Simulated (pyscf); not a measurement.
H₃C–Zn–CH₃ (SMILES [CH3][Zn][CH3]) + H₂ (SMILES [H][H]) -> CH₄ (SMILES C) + H₃C–ZnH (SMILES [CH3][ZnH]) (four-centre exchange; singlet surface; C–Zn, H–H broken, C–H, H–Zn formed). Single points on ωB97X-D3(BJ)/def2-SVP structures (PySCF, gas phase). Rate constants from transition-state theory, ωB97M-D3(BJ)/def2-TZVP energies (ideal gas, 1 atm, RRHO with modes under 100 cm⁻¹ raised to 100, one conformer, R ln 2 for chiral ones without a mode under 150 cm⁻¹; no tunnelling), k in cm³ molecule⁻¹ s⁻¹.

```
T (K)  1000/T  log10 k
-----  ------  -------
298     3.354   -42.33
600     1.667   -26.46
900     1.111        ?
1200    0.833   -18.41
```

Task: Fit an Arrhenius line to the three values, give the activation energy, and predict k at 900 K.

Result: Least squares gives log10 k = -10.57 − 9.48 × 1000/T, so Ea = 9.48 × ln 10 × 1.987 = 43.4 kcal/mol, against an electronic barrier of 41.6. At 900 K the line gives -21.10; the computed value is -21.15 (ΔG‡ = 63.9 kcal/mol), close to the line. At the saddle there is also a short H–Zn contact that neither side keeps. This is the saddle that the search found; another between the same sides may lie lower. Elements up to Kr have no core potential and no relativistic terms here.
